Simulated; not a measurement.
Molecular dynamics of BFH4

Input file:

```yaml
crystal:
  periodic: [false, false, false]
  atoms:
    - { symbol: B, position_ang: [-0.292774, 0.130107, -0.259851] }
    - { symbol: F, position_ang: [1.348649, 0.139468, 0.012659] }
    - { symbol: H, position_ang: [-0.534168, -0.557646, -1.225759] }
    - { symbol: H, position_ang: [-0.731662, 1.246548, -0.101161] }
    - { symbol: H, position_ang: [0.651224, -0.386217, 0.733181] }
    - { symbol: H, position_ang: [-0.441269, -0.572159, 0.840934] }
basis:
  gaussian: { orbitals: def2-SVP }
hamiltonian:
  xc: pbe
md:
  timestep: 0.5
  n_steps: 200
  ensemble: nve
  temperature: 100.0
  initial_velocities: maxwell_boltzmann
  seed: 7171
```

Launched with:

```bash
$ dft run input.yaml --threads 1 --pin off --max-ram 2048MiB --backend cpu --events-out ev --progress --plain --runs-dir out
```

It starts at the highest image of a converged band, a first-order saddle point between two minima.

Output, in part (one step line in 3, the closing report, with atoms numbered from 0):

```
md step     0: t =     0.00 fs  T =   100.0 K  F+E_penalty+E_count = -3450.13408901 eV  E_kin = 0.051704 eV  conserved = -3450.08238501 eV  (23 SCF iters)
md step     3: t =     1.50 fs  T =    87.5 K  F+E_penalty+E_count = -3450.12755672 eV  E_kin = 0.045225 eV  conserved = -3450.08233159 eV  (28 SCF iters)
md step     6: t =     3.00 fs  T =    62.8 K  F+E_penalty+E_count = -3450.11471649 eV  E_kin = 0.032466 eV  conserved = -3450.08225094 eV  (28 SCF iters)
md step     9: t =     4.50 fs  T =    46.0 K  F+E_penalty+E_count = -3450.10602526 eV  E_kin = 0.023788 eV  conserved = -3450.08223733 eV  (28 SCF iters)
md step    12: t =     6.00 fs  T =    41.2 K  F+E_penalty+E_count = -3450.10356878 eV  E_kin = 0.021286 eV  conserved = -3450.08228294 eV  (28 SCF iters)
md step    15: t =     7.50 fs  T =    37.9 K  F+E_penalty+E_count = -3450.10189785 eV  E_kin = 0.019595 eV  conserved = -3450.08230295 eV  (28 SCF iters)
md step    18: t =     9.00 fs  T =    31.7 K  F+E_penalty+E_count = -3450.09866506 eV  E_kin = 0.016398 eV  conserved = -3450.08226670 eV  (28 SCF iters)
md step    21: t =    10.50 fs  T =    31.2 K  F+E_penalty+E_count = -3450.09835253 eV  E_kin = 0.016107 eV  conserved = -3450.08224581 eV  (28 SCF iters)
md step    24: t =    12.00 fs  T =    41.9 K  F+E_penalty+E_count = -3450.10393628 eV  E_kin = 0.021668 eV  conserved = -3450.08226783 eV  (27 SCF iters)
md step    27: t =    13.50 fs  T =    60.2 K  F+E_penalty+E_count = -3450.11338184 eV  E_kin = 0.031105 eV  conserved = -3450.08227687 eV  (28 SCF iters)
md step    30: t =    15.00 fs  T =    84.2 K  F+E_penalty+E_count = -3450.12577498 eV  E_kin = 0.043511 eV  conserved = -3450.08226423 eV  (27 SCF iters)
md step    33: t =    16.50 fs  T =   115.9 K  F+E_penalty+E_count = -3450.14223308 eV  E_kin = 0.059948 eV  conserved = -3450.08228499 eV  (27 SCF iters)
md step    36: t =    18.00 fs  T =   149.4 K  F+E_penalty+E_count = -3450.15957582 eV  E_kin = 0.077242 eV  conserved = -3450.08233417 eV  (28 SCF iters)
md step    39: t =    19.50 fs  T =   173.0 K  F+E_penalty+E_count = -3450.17175015 eV  E_kin = 0.089433 eV  conserved = -3450.08231715 eV  (27 SCF iters)
md step    42: t =    21.00 fs  T =   191.3 K  F+E_penalty+E_count = -3450.18116683 eV  E_kin = 0.098933 eV  conserved = -3450.08223395 eV  (28 SCF iters)
md step    45: t =    22.50 fs  T =   223.2 K  F+E_penalty+E_count = -3450.19765133 eV  E_kin = 0.115403 eV  conserved = -3450.08224882 eV  (28 SCF iters)
md step    48: t =    24.00 fs  T =   263.8 K  F+E_penalty+E_count = -3450.21877878 eV  E_kin = 0.136387 eV  conserved = -3450.08239228 eV  (28 SCF iters)
md step    51: t =    25.50 fs  T =   284.6 K  F+E_penalty+E_count = -3450.22948153 eV  E_kin = 0.147132 eV  conserved = -3450.08234939 eV  (23 SCF iters)
md step    54: t =    27.00 fs  T =   296.5 K  F+E_penalty+E_count = -3450.23553371 eV  E_kin = 0.153280 eV  conserved = -3450.08225337 eV  (25 SCF iters)
md step    57: t =    28.50 fs  T =   318.3 K  F+E_penalty+E_count = -3450.24697053 eV  E_kin = 0.164592 eV  conserved = -3450.08237842 eV  (26 SCF iters)
md step    60: t =    30.00 fs  T =   330.1 K  F+E_penalty+E_count = -3450.25299340 eV  E_kin = 0.170662 eV  conserved = -3450.08233096 eV  (26 SCF iters)
md step    63: t =    31.50 fs  T =   340.1 K  F+E_penalty+E_count = -3450.25816565 eV  E_kin = 0.175848 eV  conserved = -3450.08231808 eV  (25 SCF iters)
md step    66: t =    33.00 fs  T =   348.7 K  F+E_penalty+E_count = -3450.26273420 eV  E_kin = 0.180284 eV  conserved = -3450.08245054 eV  (25 SCF iters)
md step    69: t =    34.50 fs  T =   330.5 K  F+E_penalty+E_count = -3450.25318859 eV  E_kin = 0.170906 eV  conserved = -3450.08228233 eV  (22 SCF iters)
md step    72: t =    36.00 fs  T =   319.2 K  F+E_penalty+E_count = -3450.24723174 eV  E_kin = 0.165022 eV  conserved = -3450.08220934 eV  (24 SCF iters)
md step    75: t =    37.50 fs  T =   326.0 K  F+E_penalty+E_count = -3450.25102387 eV  E_kin = 0.168554 eV  conserved = -3450.08246992 eV  (24 SCF iters)
md step    78: t =    39.00 fs  T =   303.7 K  F+E_penalty+E_count = -3450.23937430 eV  E_kin = 0.157041 eV  conserved = -3450.08233288 eV  (24 SCF iters)
md step    81: t =    40.50 fs  T =   279.3 K  F+E_penalty+E_count = -3450.22663302 eV  E_kin = 0.144398 eV  conserved = -3450.08223455 eV  (24 SCF iters)
md step    84: t =    42.00 fs  T =   274.5 K  F+E_penalty+E_count = -3450.22428990 eV  E_kin = 0.141912 eV  conserved = -3450.08237777 eV  (24 SCF iters)
md step    87: t =    43.50 fs  T =   262.3 K  F+E_penalty+E_count = -3450.21791353 eV  E_kin = 0.135624 eV  conserved = -3450.08228973 eV  (24 SCF iters)
md step    90: t =    45.00 fs  T =   251.8 K  F+E_penalty+E_count = -3450.21257494 eV  E_kin = 0.130205 eV  conserved = -3450.08237033 eV  (24 SCF iters)
md step    93: t =    46.50 fs  T =   227.3 K  F+E_penalty+E_count = -3450.19993514 eV  E_kin = 0.117532 eV  conserved = -3450.08240278 eV  (24 SCF iters)
md step    96: t =    48.00 fs  T =   187.9 K  F+E_penalty+E_count = -3450.17929469 eV  E_kin = 0.097130 eV  conserved = -3450.08216498 eV  (24 SCF iters)
md step    99: t =    49.50 fs  T =   181.2 K  F+E_penalty+E_count = -3450.17598290 eV  E_kin = 0.093675 eV  conserved = -3450.08230756 eV  (25 SCF iters)
md step   102: t =    51.00 fs  T =   177.4 K  F+E_penalty+E_count = -3450.17420761 eV  E_kin = 0.091737 eV  conserved = -3450.08247047 eV  (24 SCF iters)
md step   105: t =    52.50 fs  T =   144.9 K  F+E_penalty+E_count = -3450.15713921 eV  E_kin = 0.074918 eV  conserved = -3450.08222163 eV  (25 SCF iters)
md step   108: t =    54.00 fs  T =   128.9 K  F+E_penalty+E_count = -3450.14893567 eV  E_kin = 0.066637 eV  conserved = -3450.08229846 eV  (24 SCF iters)
md step   111: t =    55.50 fs  T =   122.5 K  F+E_penalty+E_count = -3450.14565981 eV  E_kin = 0.063347 eV  conserved = -3450.08231310 eV  (22 SCF iters)
md step   114: t =    57.00 fs  T =   120.3 K  F+E_penalty+E_count = -3450.14447238 eV  E_kin = 0.062200 eV  conserved = -3450.08227192 eV  (22 SCF iters)
md step   117: t =    58.50 fs  T =   125.8 K  F+E_penalty+E_count = -3450.14748335 eV  E_kin = 0.065050 eV  conserved = -3450.08243347 eV  (23 SCF iters)
md step   120: t =    60.00 fs  T =   108.3 K  F+E_penalty+E_count = -3450.13829409 eV  E_kin = 0.055992 eV  conserved = -3450.08230238 eV  (23 SCF iters)
md step   123: t =    61.50 fs  T =    96.9 K  F+E_penalty+E_count = -3450.13228542 eV  E_kin = 0.050122 eV  conserved = -3450.08216369 eV  (21 SCF iters)
md step   126: t =    63.00 fs  T =   115.4 K  F+E_penalty+E_count = -3450.14214351 eV  E_kin = 0.059687 eV  conserved = -3450.08245689 eV  (22 SCF iters)
md step   129: t =    64.50 fs  T =   108.6 K  F+E_penalty+E_count = -3450.13852867 eV  E_kin = 0.056170 eV  conserved = -3450.08235901 eV  (23 SCF iters)
md step   132: t =    66.00 fs  T =    92.5 K  F+E_penalty+E_count = -3450.13003222 eV  E_kin = 0.047802 eV  conserved = -3450.08223013 eV  (23 SCF iters)
md step   135: t =    67.50 fs  T =    95.6 K  F+E_penalty+E_count = -3450.13176383 eV  E_kin = 0.049423 eV  conserved = -3450.08234115 eV  (22 SCF iters)
md step   138: t =    69.00 fs  T =   100.1 K  F+E_penalty+E_count = -3450.13399543 eV  E_kin = 0.051736 eV  conserved = -3450.08225952 eV  (22 SCF iters)
md step   141: t =    70.50 fs  T =   115.1 K  F+E_penalty+E_count = -3450.14186709 eV  E_kin = 0.059506 eV  conserved = -3450.08236145 eV  (23 SCF iters)
md step   144: t =    72.00 fs  T =   118.9 K  F+E_penalty+E_count = -3450.14388887 eV  E_kin = 0.061464 eV  conserved = -3450.08242491 eV  (23 SCF iters)
md step   147: t =    73.50 fs  T =   103.6 K  F+E_penalty+E_count = -3450.13571584 eV  E_kin = 0.053544 eV  conserved = -3450.08217210 eV  (22 SCF iters)
md step   150: t =    75.00 fs  T =   119.9 K  F+E_penalty+E_count = -3450.14431499 eV  E_kin = 0.062015 eV  conserved = -3450.08229957 eV  (23 SCF iters)
md step   153: t =    76.50 fs  T =   141.2 K  F+E_penalty+E_count = -3450.15550776 eV  E_kin = 0.073021 eV  conserved = -3450.08248688 eV  (23 SCF iters)
md step   156: t =    78.00 fs  T =   128.8 K  F+E_penalty+E_count = -3450.14885634 eV  E_kin = 0.066596 eV  conserved = -3450.08226005 eV  (23 SCF iters)
md step   159: t =    79.50 fs  T =   121.9 K  F+E_penalty+E_count = -3450.14534479 eV  E_kin = 0.063025 eV  conserved = -3450.08231993 eV  (23 SCF iters)
md step   162: t =    81.00 fs  T =   118.0 K  F+E_penalty+E_count = -3450.14334111 eV  E_kin = 0.061025 eV  conserved = -3450.08231564 eV  (22 SCF iters)
md step   165: t =    82.50 fs  T =   118.5 K  F+E_penalty+E_count = -3450.14351961 eV  E_kin = 0.061257 eV  conserved = -3450.08226237 eV  (22 SCF iters)
md step   168: t =    84.00 fs  T =   130.7 K  F+E_penalty+E_count = -3450.15000326 eV  E_kin = 0.067577 eV  conserved = -3450.08242600 eV  (23 SCF iters)
md step   171: t =    85.50 fs  T =   122.1 K  F+E_penalty+E_count = -3450.14546731 eV  E_kin = 0.063152 eV  conserved = -3450.08231571 eV  (23 SCF iters)
md step   174: t =    87.00 fs  T =   116.6 K  F+E_penalty+E_count = -3450.14242667 eV  E_kin = 0.060273 eV  conserved = -3450.08215409 eV  (22 SCF iters)
md step   177: t =    88.50 fs  T =   141.7 K  F+E_penalty+E_count = -3450.15571097 eV  E_kin = 0.073271 eV  conserved = -3450.08243961 eV  (23 SCF iters)
md step   180: t =    90.00 fs  T =   144.4 K  F+E_penalty+E_count = -3450.15702243 eV  E_kin = 0.074646 eV  conserved = -3450.08237654 eV  (22 SCF iters)
md step   183: t =    91.50 fs  T =   133.3 K  F+E_penalty+E_count = -3450.15115240 eV  E_kin = 0.068901 eV  conserved = -3450.08225157 eV  (22 SCF iters)
md step   186: t =    93.00 fs  T =   135.7 K  F+E_penalty+E_count = -3450.15250217 eV  E_kin = 0.070145 eV  conserved = -3450.08235680 eV  (22 SCF iters)
md step   189: t =    94.50 fs  T =   134.6 K  F+E_penalty+E_count = -3450.15185387 eV  E_kin = 0.069570 eV  conserved = -3450.08228370 eV  (23 SCF iters)
md step   192: t =    96.00 fs  T =   139.9 K  F+E_penalty+E_count = -3450.15469708 eV  E_kin = 0.072359 eV  conserved = -3450.08233829 eV  (23 SCF iters)
md step   195: t =    97.50 fs  T =   138.6 K  F+E_penalty+E_count = -3450.15409638 eV  E_kin = 0.071670 eV  conserved = -3450.08242650 eV  (25 SCF iters)
md step   198: t =    99.00 fs  T =   117.9 K  F+E_penalty+E_count = -3450.14313594 eV  E_kin = 0.060962 eV  conserved = -3450.08217390 eV  (25 SCF iters)
md step   200: t =   100.00 fs  T =   120.1 K  F+E_penalty+E_count = -3450.14428883 eV  E_kin = 0.062122 eV  conserved = -3450.08216703 eV  (22 SCF iters)
Total energy: -3450.14431482 eV, -126.7904649777 hartree
Atom 0 at    -0.628361     0.115904    -0.294608 Å, force     0.252953     0.179655     0.808701 eV/Å
Atom 1 at     1.523178     0.154350     0.102434 Å, force    -0.380730    -0.668892    -0.252344 eV/Å
Atom 2 at    -0.332805    -0.619528    -1.207918 Å, force    -0.059173    -0.331285    -0.117152 eV/Å
Atom 3 at    -0.920250     1.257690    -0.571586 Å, force     0.017425     0.065567    -0.018986 eV/Å
Atom 4 at     1.333552    -0.749130    -0.153504 Å, force     0.217958     0.734023     0.167284 eV/Å
Atom 5 at    -0.826921    -0.286679     0.860897 Å, force    -0.048434     0.020933    -0.587503 eV/Å
Dipole moment:     0.151201    -0.312338    -0.055446 e Å
```

The run went to its last step. The conserved energy stayed within 0.041 meV per atom of its start (net change 0.036 meV per atom), so the integration is sound. A run of 0.1 ps of so small a system gives no equilibrium averages. The orbitals stay closed-shell, which can raise the energy where a bond breaks towards radicals; this wasn't checked here.

The step under study would form B1–H6, F2–H5 and break B1–F2, H5–H6. These pairs go: B1–H6 1.31 → 1.24 Å, F2–H5 1.13 → 0.96 Å, B1–F2 1.66 → 2.19 Å, H5–H6 1.11 → 2.43 Å. In the last frame they stand as after the step (other bonds may differ from the relaxed reactants and products). It ends as BH3 + FH. Pairs count as bonded within 1.25 times the sum of covalent radii (0.12 Å more for H–H).

Last frame:

```xyz
6
Properties=species:S:1:pos:R:3
B -0.628 0.116 -0.295
F 1.523 0.154 0.102
H -0.333 -0.620 -1.208
H -0.920 1.258 -0.572
H 1.334 -0.749 -0.153
H -0.827 -0.287 0.861
```

Time of the run: 2.3 min on 1 CPU thread of a shared host.
